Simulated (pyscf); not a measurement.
Single points on ωB97X-D3(BJ)/def2-SVP structures (PySCF, gas phase).

Problem. For the elementary gas-phase step H₂O + F–HfH(F)–F -> HO–Hf(F)(F)–F + H₂ (singlet surface; H–O, H–Hf broken, Hf–O, H–H formed), what barrier and reaction energy does ωB97M-D3(BJ)/def2-TZVP give, measured from the separated reactants?

Solution. ΔE‡ = -5.6 kcal/mol, ΔE = -37.1 kcal/mol. Zero-point energy shifts the barrier by -0.5 kcal/mol. It is a four-centre exchange, with an imaginary mode of 1139i cm⁻¹. On the reactant side the descent ends in an adduct with a Hf–O contact, 20.8 kcal/mol under the separated species and 12.8 kcal/mol under the saddle at ωB97X-D3(BJ)/def2-TZVP. At ωB97M-D3(BJ) the saddle lies under the separated reactants, which points to a path from their complex (located at ωB97X-D3(BJ) alone). What is counted as formed (Hf–O) is already present as a longer contact in the reactant adduct; forming that adduct is a step of its own. At the saddle there is also a short H–Hf contact that neither side keeps. At ωB97X-D3(BJ)/def2-TZVP the barrier from the zero used here is -8.0 kcal/mol. One saddle was located; it need not be the lowest between these sides. Elements past Kr carry the def2 core potentials, without spin-orbit coupling.
